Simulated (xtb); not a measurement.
xtb input (GFN2-xTB):

```bash
xtb mol.xyz --gfn 2 --ohess tight --chrg -1 --uhf 1
```
mol.xyz:
```
5

Si    -0.03055074    -0.03488939     0.02943769
H     -0.17823236     1.23231044    -0.84091533
H     -0.71840127     0.14204241     1.21897394
H      1.43876751    -0.19144432     0.27008383
H     -0.52271578    -1.16782503    -0.74934612
```

End of the output:

```
optimized geometry written to: xtbopt.xyz

           -------------------------------------------------
          | TOTAL ENERGY               -3.843187573836 Eh   |
          | TOTAL ENTHALPY             -3.814796708835 Eh   |
          | TOTAL FREE ENERGY          -3.840543859560 Eh   |
          | GRADIENT NORM               0.000079251630 Eh/α |
          | HOMO-LUMO GAP               2.764175395948 eV   |
           -------------------------------------------------

------------------------------------------------------------------------
------------------------------------------------------------------------
 total:
 SCF:
 ANC optimizer:
 analytical hessian:
```
